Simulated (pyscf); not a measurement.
H₂N–Hf(NH₂)(NH₂)–NH₂ (SMILES [NH2][Hf]([NH2])([NH2])[NH2]) + H• (SMILES [H]) → [HN–Hf(NH₂)(NH₂)–NH₂]• (SMILES [NH][Hf]([NH2])([NH2])[NH2]) + H₂ (SMILES [H][H]), a hydrogen abstraction (doublet surface; H–N broken, H–H formed). PySCF, gas phase, ωB97X-D3(BJ)/def2-SVP geometries. Energies in kJ/mol from the separated reactants.

Small-basis levels: PySCF, no dispersion term, spherical d functions. AM1 to PM7: differences of heats of formation from MOPAC, which are fitted to 298 K values and so differ in kind from electronic energies by zero-point and thermal terms. GFN2-xTB: tblite. Open shells are spin-unrestricted. 

```tsv
level	barrier	reaction energy
BP86/6-31G*+LANL2DZ	29.6	+7.1
PBE/6-31G*+LANL2DZ	43.0	+26.3
B3LYP/6-311+G**+LANL2DZ	49.1	+19.1
PBE/def2-SVP	42.9	+39.8
B3LYP/def2-SVP	45.7	+22.9
GFN2-xTB	75.9	+71.5
PM6	-93.8	-225.0
ωB97M-D3(BJ)/def2-TZVP	67.2	+35.2
```

Against the last row the barrier runs from -161.0 (PM6) to +8.7 kJ/mol (GFN2-xTB). At PM6 this geometry lies under one side, so the entry may be no barrier of that level: it is a single point on another level's saddle. ωB97M-D3(BJ)/def2-TZVP has limits of its own. One saddle was located; it need not be the lowest between these sides. The angle at the transferred H is 167°. Open-shell species with a d-block atom are single-reference here; other states, and whether the spin sits on metal or ligand, were not checked. In the def2 sets elements past Kr carry core potentials, without spin-orbit coupling.
